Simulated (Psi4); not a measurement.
# CF (SMILES [C]F) at U-r2SCAN/cc-pVTZ (sweep point 3)

What is the vertical ionisation energy of CF at U-r2SCAN/cc-pVTZ (sweep point 3)? Input form: a Python script.

The calculation is run with Psi4 1.11.

4 further runs of the same task are left out: 4 set aside as unsound or not needed.

### Step 1. The system as given

CF: 2 atoms, total charge 0, spin state doublet. SMILES: `[C]F`. The shape is that of a PBE0-D4/def2-TZVP optimisation.

Bond lengths: C1–F2 1.268 Å.

### Step 2. A single-point energy at U-r2SCAN/cc-pVTZ (sweep point 3)

The input, calc.py:

```python
import psi4

psi4.set_memory('1600 MB')
psi4.set_num_threads(1)
psi4.set_output_file('output.dat', False)

molecule = psi4.geometry("""
0 2
C      0.000000     0.000000     0.003080
F      0.000000     0.000000     1.271320
symmetry c1
""")

psi4.set_options({
    'basis': 'cc-pVTZ',
    'reference': 'uks',
    'puream': True,
    'scf_type': 'pk',
    'dft_radial_points': 35,
    'dft_spherical_points': 110,
    'maxiter': 100,
})

result = psi4.energy("r2scan", molecule=molecule)
print('E =', round(result, 9))
for k, v in sorted(psi4.core.scalar_variables().items()):
    print(f'{k:45s} {v:18.10f}')
```

On the command line:

```
python calc.py
```

output.dat:

```text
[...]
  Running in c1 symmetry.
[...]
  Nuclear repulsion =   22.531673323803066
[...]
  Multiplicity = 2
[...]
  Nalpha       = 8
  Nbeta        = 7
[...]
    Number of basis functions: 60
[...]
   @UKS iter   1:  -137.74552619979414   -3.08554e-01   3.54574e-03 DIIS/ADIIS
[...]
   @UKS iter   8:  -137.76789195165841   -1.02834e-08   3.12011e-07 DIIS
[...]
   @S^2 Observed:                7.555540421E-01
[...]
    Orbital Energies [Eh]
    ---------------------
    Alpha Occupied:
       1A    -24.596495     2A    -10.179851     3A     -1.292400
       4A     -0.659732     5A     -0.512675     6A     -0.507153
       7A     -0.382117     8A     -0.181651
    Alpha Virtual:
       9A     -0.134396    10A      0.123658    11A      0.283902
      12A      0.313795    13A      0.316908    14A      0.385028
      15A      0.618493    16A      0.634851    17A      0.648432
      18A      0.726064    19A      0.730580    20A      0.844359
      21A      0.852666    22A      1.108949    23A      1.448729
      24A      1.846944    25A      1.850146    26A      1.876445
[...]
  @UKS Final Energy:  -137.76789195165841
   => Energetics <=
    Nuclear Repulsion Energy =             22.5316733238030658
    One-Electron Energy =                -234.1182602377146509
    Two-Electron Energy =                  89.4913272624122413
    DFT Exchange-Correlation Energy =     -15.6726323001590533
    Empirical Dispersion Energy =           0.0000000000000000
    VV10 Nonlocal Energy =                  0.0000000000000000
    Total Energy =                       -137.7678919516584131
[...]
 Multipole Moments:
 ------------------------------------------------------------------------------------
     Multipole            Electronic (a.u.)      Nuclear  (a.u.)        Total (a.u.)
 ------------------------------------------------------------------------------------
 L = 1.  Multiply by 2.5417464519 to convert [e a0] to [Debye]
 Dipole X            :          0.0000000            0.0000000            0.0000000
 Dipole Y            :          0.0000000            0.0000000            0.0000000
 Dipole Z            :          0.8112172           -0.4631463            0.3480709
 Magnitude           :                                                    0.3480709
[...]
```

The script printed:

```text
E = -137.767891952
CURRENT ENERGY                                   -137.7678919517
CURRENT REFERENCE ENERGY                         -137.7678919517
DD SOLVATION ENERGY                                 0.0000000000
DFT FUNCTIONAL TOTAL ENERGY                      -137.7678919517
DFT TOTAL ENERGY                                 -137.7678919517
DFT VV10 ENERGY                                     0.0000000000
DFT XC ENERGY                                     -15.6726323002
GRID ELECTRONS ALPHA                                7.9998751042
GRID ELECTRONS BETA                                 6.9998811589
GRID ELECTRONS TOTAL                               14.9997562631
NUCLEAR REPULSION ENERGY                           22.5316733238
ONE-ELECTRON ENERGY                              -234.1182602377
PCM POLARIZATION ENERGY                             0.0000000000
PE ENERGY                                           0.0000000000
SCF ITERATION ENERGY                             -137.7678919517
SCF ITERATIONS                                      8.0000000000
SCF TOTAL ENERGY                                 -137.7678919517
TWO-ELECTRON ENERGY                                89.4913272624
XC GRID RADIAL POINTS                              35.0000000000
XC GRID SPHERICAL POINTS                          110.0000000000
XC GRID TOTAL POINTS                             7565.0000000000
```

Run time: 4.5 s. Hardware: 1 thread of Intel Xeon at 2.70GHz, shared host; peak memory 0.28 GiB.

### Step 3. The singlet cation

The input, run.py:

```python
import psi4

psi4.set_memory('1600 MB')
psi4.set_num_threads(1)
psi4.core.set_output_file('run.log', False)

m = psi4.geometry("""
1 1
C      0.000000     0.000000     0.003080
F      0.000000     0.000000     1.271320
symmetry c1
""")

psi4.set_options({
    'basis': 'cc-pVTZ',
    'reference': 'rks',
    'puream': True,
    'scf_type': 'pk',
    'dft_radial_points': 35,
    'dft_spherical_points': 110,
})

energy_value = psi4.energy('r2scan', molecule=m)
print(f'r2scan energy: {energy_value:.10f} Eh')
for k, v in sorted(psi4.core.scalar_variables().items()):
    print(f'{k:45s} {v:18.10f}')
```

On the command line:

```
python run.py
```

run.log:

```text
[...]
  Running in c1 symmetry.
[...]
  Nuclear repulsion =   22.531673323803066
[...]
  Multiplicity = 1
[...]
  Nalpha       = 7
  Nbeta        = 7
[...]
    Number of basis functions: 60
[...]
   @RKS iter   1:  -137.39757813491855    3.93937e-02   2.20456e-03 ADIIS/DIIS
[...]
   @RKS iter   7:  -137.40857393316259   -3.35612e-09   1.02471e-07 DIIS
[...]
    Orbital Energies [Eh]
    ---------------------
    Doubly Occupied:
       1A    -25.025453     2A    -10.694253     3A     -1.696936
       4A     -1.050892     5A     -0.893789     6A     -0.893789
       7A     -0.771631
[...]
  @RKS Final Energy:  -137.40857393316259
   => Energetics <=
    Nuclear Repulsion Energy =             22.5316733238030658
    One-Electron Energy =                -227.9360884261625699
    Two-Electron Energy =                  83.2390263570839721
    DFT Exchange-Correlation Energy =     -15.2431851878870468
    Empirical Dispersion Energy =           0.0000000000000000
    VV10 Nonlocal Energy =                  0.0000000000000000
    Total Energy =                       -137.4085739331625859
[...]
 Multipole Moments:
 ------------------------------------------------------------------------------------
     Multipole            Electronic (a.u.)      Nuclear  (a.u.)        Total (a.u.)
 ------------------------------------------------------------------------------------
 L = 1.  Multiply by 2.5417464519 to convert [e a0] to [Debye]
 Dipole X            :          0.0000000            0.0000000            0.0000000
 Dipole Y            :          0.0000000            0.0000000            0.0000000
 Dipole Z            :         -0.1764292           -0.4631463           -0.6395755
 Magnitude           :                                                    0.6395755
[...]
```

The script printed:

```text
r2scan energy: -137.4085739332 Eh
CURRENT ENERGY                                   -137.4085739332
CURRENT REFERENCE ENERGY                         -137.4085739332
DD SOLVATION ENERGY                                 0.0000000000
DFT FUNCTIONAL TOTAL ENERGY                      -137.4085739332
DFT TOTAL ENERGY                                 -137.4085739332
DFT VV10 ENERGY                                     0.0000000000
DFT XC ENERGY                                     -15.2431851879
GRID ELECTRONS ALPHA                                6.9998820409
GRID ELECTRONS BETA                                 6.9998820409
GRID ELECTRONS TOTAL                               13.9997640818
NUCLEAR REPULSION ENERGY                           22.5316733238
ONE-ELECTRON ENERGY                              -227.9360884262
PCM POLARIZATION ENERGY                             0.0000000000
PE ENERGY                                           0.0000000000
SCF ITERATION ENERGY                             -137.4085739332
SCF ITERATIONS                                      7.0000000000
SCF TOTAL ENERGY                                 -137.4085739332
TWO-ELECTRON ENERGY                                83.2390263571
XC GRID RADIAL POINTS                              35.0000000000
XC GRID SPHERICAL POINTS                          110.0000000000
XC GRID TOTAL POINTS                             7565.0000000000
```

Run time: 4.2 s. Hardware: 1 thread of Intel Xeon at 2.70GHz, shared host; peak memory 0.28 GiB.

### Step 4. Summary of results

At U-r2SCAN/cc-pVTZ (sweep point 3):

| quantity | value |
| --- | --- |
| doublet CF: total energy | -137.76789 Eh |
| doublet CF: dipole moment | 0.88 D |
| doublet CF: HOMO energy (highest over α and β) | -4.94 eV |
| doublet CF: LUMO energy (lowest over α and β) | -3.66 eV |
| doublet CF: ⟨S²⟩ | 0.756 |
| singlet cation: total energy | -137.40857 Eh |
| singlet cation: HOMO energy | -21.00 eV |
| singlet cation: LUMO energy | -14.45 eV |
| singlet cation: HOMO–LUMO gap | 6.55 eV |
| vertical ionisation energy (to the singlet cation) | 9.778 eV |

**Reading.** The vertical ionisation energy comes to 9.78 eV (943 kJ/mol). 
